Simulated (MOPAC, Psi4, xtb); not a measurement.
Interaction energy of CH4 ··· C2H6 (SMILES C and CC). Monomers: optimised at B3LYP-D3(BJ) (def2-TZVP), held rigid. Orientation: a random orientation, not optimised. Only R, the distance of the centres of mass, is varied, so the lowest point isn't the relaxed dimer.

Geometry at R = 4.50 Å (first 5 atoms: monomer A):
```
13

C      0.0000     0.0000     0.0000
H     -0.6017     0.8909    -0.1750
H     -0.4722    -0.8568    -0.4787
H      0.0787    -0.1803     1.0712
H      0.9952     0.1463    -0.4176
C     -2.1533    -3.3532     1.0628
C     -3.1597    -3.8302     0.0193
H     -1.3714    -4.0968     1.2293
H     -2.6370    -3.1631     2.0229
H     -1.6662    -2.4273     0.7503
H     -2.6760    -4.0203    -0.9409
H     -3.6468    -4.7561     0.3318
H     -3.9415    -3.0866    -0.1473
```

PM6, restricted, heats of formation (MOPAC); GFN1-xTB (xtb); SAPT0/jun-cc-pVDZ, frozen core (Psi4).

Interaction energies in kJ/mol:

| R / Å | PM6 | GFN1-xTB |
|---|---|---|
| 3.90 | 0.80 | 7.21 |
| 4.07 | -0.26 | 2.46 |
| 4.28 | -0.55 | -0.31 |
| 4.50 | -0.54 | -1.34 |
| 4.69 | -0.47 | -1.51 |
| 4.91 | -0.36 | -1.39 |
| 5.18 | -0.22 | -1.12 |
| 5.51 | -0.11 | -0.80 |
| 6.00 | -0.04 | -0.47 |
| 6.68 | -0.02 | -0.24 |
| 7.73 | -0.01 | -0.09 |
| 9.02 | 0.00 | -0.03 |

Question: What does SAPT0/jun-cc-pVDZ give at the same points?

Answer: 3.90: 10.11; 4.07: 4.99; 4.28: 1.66; 4.50: 0.09; 4.69: -0.45; 4.91: -0.65; 5.18: -0.62; 5.51: -0.48; 6.00: -0.29; 6.68: -0.14; 7.73: -0.05; 9.02: -0.02 (kJ/mol).
